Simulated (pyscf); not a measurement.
Thermochemistry of product channels of HO–SiH(OH)–OH + ammonia (NH₃) on the singlet surface, in eV, from ωB97M-D3(BJ)/def2-TZVP energies (ideal gas, 1 atm, RRHO with modes under 100 cm⁻¹ raised to 100, one conformer). Optimised with ωB97X-D3(BJ)/def2-SVP in PySCF.

```json
[
 {"products": "H₂N–Si(OH)(OH)–OH + hydrogen (H₂)", "ΔE": "-0.55", "ΔH(298 K)": "-0.69"},
 {"products": "water (H₂O) + H₂N–SiH(OH)–OH", "ΔE": "+0.53", "ΔH(298 K)": "+0.51"}
]
```

These are energies of the channels, which say nothing of barriers.
